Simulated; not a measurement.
**Structure relaxation of SrNb3**

These are results of DFT PBE, scalar-relativistic, plane waves, PAW, not measurements. Cutoff 420 eV, Γ-centred k mesh, Gaussian smearing, no spin polarisation in the final step.

SrNb3 was placed on the Cu3Au (L1_2) structure type (Pm-3m, No. 221), with Sr in place of Au, Nb in place of Cu, at a guessed volume.

```
Sr Nb
1.0
     4.27919    0.00000    0.00000
     0.00000    4.27919    0.00000
     0.00000    0.00000    4.27919
Sr Nb
1 3
Direct
  0.00000 0.00000 0.00000
  0.00000 0.50000 0.50000
  0.50000 0.00000 0.50000
  0.50000 0.50000 0.00000
```

Cell and atoms relax at zero pressure; the relaxation can't lower the symmetry of the start. After a coarse first stage the cell is made exact in the group found at 0.06 Å.

The zero of energy is the elements' standard structures at the same level; no fitted shifts are applied.

What does it relax into?

It keeps Pm-3m (No. 221). The result has the Cu3Au (L1_2) structure. Conventional cell: a = 4.439 Å. Around Sr lie 12 Nb at 3.14 Å; around Nb lie 4 Sr at 3.14 Å and 8 Nb at 3.14 Å.

Space group Pm-3m (No. 221). a = 4.439 Å, b = 4.439 Å, c = 4.439 Å, α = 90.00°, β = 90.00°, γ = 90.00°
```
atom site symmetry x y z
  Sr    1a m-3m  0.0000  0.0000  0.0000
  Nb    3c    4/mm.m  0.0000  0.5000  0.5000
```

What are its volume, energy, density and gap?

The volume per atom is 21.87 Å³, the density is 6.96 g/cm³ and the energy over the elements is 1.08 eV/atom. The gap on the 10×10×10 mesh is 0 eV (a metal).

The final run used a 10×10×10 mesh on its 4-atom cell and 0.10 eV smearing. The k mesh leaves about 4 meV/atom of noise in metals. Symmetry constrained the relaxation, so the result can be a saddle point.

Cost: 3 runs of about 0.7 core-minutes in all, on Arm Neoverse V2 (shared hosts).